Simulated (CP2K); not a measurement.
# C2H6Si (SMILES CC[SiH]): PM6

Aim: the vertical singlet–triplet gap of C2H6Si at PM6, from 2 runs. 

The calculation is run with CP2K 2026.2.

6 further runs of the same task are left out: 6 set aside as unsound or not needed.

## Step 1: The structure to begin with

C2H6Si has 9 atoms, charge 0, and is taken as a singlet. SMILES: `CC[SiH]`. Geometry: relaxed at PBE0-D4/def2-TZVP. This is one conformer, not always the lowest.

Bond lengths: C1–C2 1.523 Å, C2–Si3 1.891 Å, C1–H4 1.094 Å, C1–H5 1.093 Å, C1–H6 1.092 Å, C2–H7 1.095 Å, C2–H8 1.111 Å, Si3–H9 1.532 Å. Some angles: C1–C2–Si3 121.0°, C1–C2–H7 111.7°, C1–C2–H8 109.8°, Si3–C2–H7 110.3°, Si3–C2–H8 97.9°, C2–C1–H4 112.0°, C2–C1–H5 111.1°, C2–C1–H6 111.0°, C2–Si3–H9 94.7°, H7–C2–H8 104.1°.

## Step 2: Energy and gradient at PM6

Input file gas.inp:

```
&GLOBAL
 PROJECT gas
 RUN_TYPE ENERGY_FORCE
 PRINT_LEVEL MEDIUM
&END GLOBAL

&FORCE_EVAL
 METHOD Quickstep
 &DFT
  CHARGE 0
  MULTIPLICITY 1
  &QS
   METHOD PM6
   EPS_DEFAULT 1.0E-10
   &SE
    &COULOMB
     CUTOFF [angstrom] 50
     RC_RANGE [angstrom] 0
    &END COULOMB
    &EXCHANGE
     CUTOFF [angstrom] 50
     RC_RANGE [angstrom] 0
    &END EXCHANGE
   &END SE
  &END QS
  &POISSON
   PERIODIC NONE
   POISSON_SOLVER ANALYTIC
  &END POISSON
  &SCF
   SCF_GUESS ATOMIC
   EPS_SCF 1.0E-07
   MAX_SCF 150
   ADDED_MOS 8
   &DIAGONALIZATION
    ALGORITHM STANDARD
   &END DIAGONALIZATION
   &MIXING
    METHOD DIRECT_P_MIXING
    ALPHA 0.4
   &END MIXING
  &END SCF
  &PRINT
   &MOMENTS
    PERIODIC F
    REFERENCE COM
    MAX_MOMENT 1
   &END MOMENTS
   &MO ON
    ENERGIES T
    OCCUPATION_NUMBERS T
    NDIGITS 6
    &EACH
     QS_SCF 0
    &END EACH
    ADD_LAST NUMERIC
   &END MO
   &HIRSHFELD OFF
   &END HIRSHFELD
  &END PRINT
 &END DFT
 &SUBSYS
  &CELL
   ABC [angstrom] 14.7 14.9 15.6
   PERIODIC NONE
  &END CELL
  &COORD
   C     -0.593600     0.495600    -0.562700
   C      0.423400    -0.563800    -0.158900
   Si     1.475100    -0.358700     1.398700
   H     -1.208900     0.173100    -1.407700
   H     -0.098000     1.423000    -0.860500
   H     -1.258400     0.736300     0.269500
   H      1.051000    -0.864800    -1.004300
   H     -0.103000    -1.497700     0.133400
   H      0.401100     0.410600     2.175300
  &END COORD
  &TOPOLOGY
   &CENTER_COORDINATES
   &END CENTER_COORDINATES
  &END TOPOLOGY
 &END SUBSYS
 &PRINT
  &FORCES ON
  &END FORCES
 &END PRINT
&END FORCE_EVAL
```

Launch:

```bash
$ OMP_NUM_THREADS=1 cp2k.psmp -i gas.inp > gas.out 2>&1
```

The program printed:

```text
CP2K| version string:                                       CP2K version 2026.2
[...]
 GLOBAL| Method name                                                        CP2K
[...]
 GLOBAL| Run type                                                   ENERGY_FORCE
[...]
                             - Atoms:                                          9
[...]
                             - Spherical basis functions:                     23
[...]
 Number of electrons:                                                         18
[...]
     1 P_Mix/Diag. 0.40E+00    0.0     0.86151086        -9.6485888203 -9.65E+00
[...]
    22 DIIS/Diag.  0.36E-07    0.0     0.00000003       -14.5918937001 -6.39E-14
  *** SCF run converged in    22 steps ***
  Core-core repulsion energy [eV]:                            847.23723229334553
  Core Hamiltonian energy [eV]:                              -617.35654300453200
  Two-electron integral energy [eV]:                        -1253.89261991379658
  Electronic energy [eV]:                                   -1244.30285296143029
  Total energy [eV]:                                         -397.06562066808470
  Atomic reference energy [eV]:                               399.39053103922043
  Heat of formation [kcal/mol]:                                53.61371106625671
[...]
 SE_DIPOLE| Moment [Debye]          0.93909302      -0.11060039       0.31892924
 SE_DIPOLE| Derivative [a.u.]       0.00000000       0.00000000       0.00000000
 ENERGY| Total FORCE_EVAL ( QS ) energy [hartree]            -14.591893700121986
 FORCES| Atomic forces [hartree/bohr]
 FORCES|   Atom     x               y               z               |f|
 FORCES|      1  6.50032091E-03 -1.21166630E-03  1.98205023E-03   6.90295808E-03
 FORCES|      2 -1.44611246E-03 -9.99724629E-05 -5.40621651E-03   5.59717900E-03
 FORCES|      3 -2.73168374E-03  6.48081461E-03  5.75082799E-03   9.08488176E-03
 FORCES|      4 -5.58203653E-04 -1.53338641E-03 -6.84205971E-04   1.76946405E-03
 FORCES|      5  5.39116642E-04  2.44649002E-03 -1.49953804E-03   2.91968740E-03
 FORCES|      6 -3.81819684E-03  1.17356449E-03  9.66275282E-04   4.10969204E-03
 FORCES|      7  3.23937699E-03  1.86456597E-04 -8.97413608E-03   9.54271699E-03
 FORCES|      8 -6.66591678E-03 -8.93107141E-03 -3.01336205E-04   1.11485105E-02
 FORCES|      9  4.94129893E-03  1.48877087E-03  8.16627930E-03   9.66027906E-03
 FORCES| Sum    -1.80411242E-16 -1.76941795E-16  6.93889390E-17
 FORCES| Total atomic force                                       2.62052360E-16
[...]
```

Run time: 0.26 s. Hardware: 1 thread of Arm Neoverse V1, shared host.

## Step 3: The triplet at the same level

Input file run.inp:

```
&GLOBAL
   PROJECT_NAME run
   RUN_TYPE ENERGY_FORCE
   PRINT_LEVEL MEDIUM
&END GLOBAL

&FORCE_EVAL
   METHOD QUICKSTEP
   &DFT
      MULTIPLICITY 3
      UNRESTRICTED_KOHN_SHAM T
      # Quickstep
      &QS
         METHOD PM6
         EPS_DEFAULT 1.0E-10
         &SE
            &COULOMB
               CUTOFF [angstrom] 50
               RC_RANGE [angstrom] 0
            &END COULOMB
            &EXCHANGE
               CUTOFF [angstrom] 50
               RC_RANGE [angstrom] 0
            &END EXCHANGE
         &END SE
      &END QS
      # cluster boundary conditions
      &POISSON
         PERIODIC NONE
         POISSON_SOLVER ANALYTIC
      &END POISSON
      # self-consistent field
      &SCF
         SCF_GUESS ATOMIC
         EPS_SCF 1.0E-07
         MAX_SCF 100
         ADDED_MOS 8
         &DIAGONALIZATION
            ALGORITHM STANDARD
         &END DIAGONALIZATION
         &MIXING
            METHOD DIRECT_P_MIXING
            ALPHA 0.4
         &END MIXING
      &END SCF
      &PRINT
         &MOMENTS
            PERIODIC F
            REFERENCE COM
            MAX_MOMENT 1
         &END MOMENTS
         &MO ON
            ENERGIES T
            OCCUPATION_NUMBERS T
            NDIGITS 6
            &EACH
               QS_SCF 0
            &END EACH
            ADD_LAST NUMERIC
         &END MO
         &HIRSHFELD OFF
         &END HIRSHFELD
      &END PRINT
   &END DFT
   # atoms, cell and kinds
   &SUBSYS
      # vacuum box
      &CELL
         ABC 14.7 14.9 15.6
         PERIODIC NONE
      &END CELL
      &COORD
         C     -0.593600     0.495600    -0.562700
         C      0.423400    -0.563800    -0.158900
         Si     1.475100    -0.358700     1.398700
         H     -1.208900     0.173100    -1.407700
         H     -0.098000     1.423000    -0.860500
         H     -1.258400     0.736300     0.269500
         H      1.051000    -0.864800    -1.004300
         H     -0.103000    -1.497700     0.133400
         H      0.401100     0.410600     2.175300
      &END COORD
      &TOPOLOGY
         &CENTER_COORDINATES
         &END CENTER_COORDINATES
      &END TOPOLOGY
   &END SUBSYS
   # extra output
   &PRINT
      &FORCES ON
      &END FORCES
   &END PRINT
&END FORCE_EVAL
```

Launch:

```bash
$ OMP_NUM_THREADS=1 cp2k.psmp -i run.inp > run.out 2>&1
```

The program printed:

```text
CP2K| version string:                                       CP2K version 2026.2
[...]
 GLOBAL| Method name                                                        CP2K
[...]
 GLOBAL| Run type                                                   ENERGY_FORCE
[...]
                             - Atoms:                                          9
[...]
                             - Spherical basis functions:                     23
[...]
 Number of electrons:                                                         10
[...]
     1 P_Mix/Diag. 0.40E+00    0.0     0.43093706        -9.6485888203 -9.65E+00
[...]
    29 DIIS/Diag.  0.63E-07    0.0     0.00000008       -14.5548041680 -7.46E-14
  *** SCF run converged in    29 steps ***
  Core-core repulsion energy [eV]:                            847.23723229334553
  Core Hamiltonian energy [eV]:                              -615.17280816626430
  Two-electron integral energy [eV]:                        -1256.24157460119909
  Electronic energy [eV]:                                   -1243.29359546686396
  Total energy [eV]:                                         -396.05636317351838
  Atomic reference energy [eV]:                               399.39053103922043
  Heat of formation [kcal/mol]:                                76.88774363840412
[...]
 SE_DIPOLE| Moment [Debye]          0.34751941       0.29819919       0.48749244
 SE_DIPOLE| Derivative [a.u.]       0.00000000       0.00000000       0.00000000
 ENERGY| Total FORCE_EVAL ( QS ) energy [hartree]            -14.554804168039201
 FORCES| Atomic forces [hartree/bohr]
 FORCES|   Atom     x               y               z               |f|
 FORCES|      1  1.08450057E-02  1.17641704E-03  7.58124189E-03   1.32843266E-02
 FORCES|      2  5.93628836E-03 -1.36678860E-02 -8.59693916E-03   1.72034296E-02
 FORCES|      3 -2.58221476E-02  2.00644137E-02  8.93173409E-04   3.27133270E-02
 FORCES|      4  4.08217388E-06 -2.68344354E-03 -4.76410309E-04   2.72540872E-03
 FORCES|      5  9.41671795E-04  3.45387839E-03 -1.73510342E-03   3.97826666E-03
 FORCES|      6 -4.32198039E-03  1.51559289E-03  1.52671766E-03   4.82777414E-03
 FORCES|      7  3.04308291E-03  6.26820771E-04 -9.71562681E-03   1.02003266E-02
 FORCES|      8 -6.98243781E-03 -6.79956095E-03 -8.66426060E-04   9.78463903E-03
 FORCES|      9  1.63564349E-02 -3.68623229E-03  1.13893728E-02   2.02691658E-02
 FORCES| Sum    -2.49800181E-16 -5.55111512E-17  5.55111512E-16
 FORCES| Total atomic force                                       6.11253147E-16
[...]
```

Wall time 0.3 s (1 thread of Arm Neoverse V1, shared host).

## Step 4: Outcome

Level: PM6.

```
                                          quantity          value
                             singlet: total energy   -14.59189 Eh
                            singlet: dipole moment         1.00 D
                              singlet: HOMO energy       -7.59 eV
                              singlet: LUMO energy       -1.58 eV
                            singlet: HOMO–LUMO gap        6.01 eV
singlet: heat of formation at this unrelaxed shape  53.6 kcal/mol
                 singlet: largest force on an atom     0.573 eV/Å
                             triplet: total energy   -14.55480 Eh
                            triplet: dipole moment         0.67 D
       triplet: HOMO energy (highest over α and β)       -6.59 eV
        triplet: LUMO energy (lowest over α and β)       -2.61 eV
triplet: heat of formation at this unrelaxed shape  76.9 kcal/mol
                 triplet: largest force on an atom     1.682 eV/Å
  vertical energy of the triplet above the singlet       1.009 eV
```

In words: At this shape the triplet lies 1.01 eV (97 kJ/mol) above the singlet. The largest force (singlet) is 0.57 eV/Å: the shape isn't a stationary point for this species at this level.
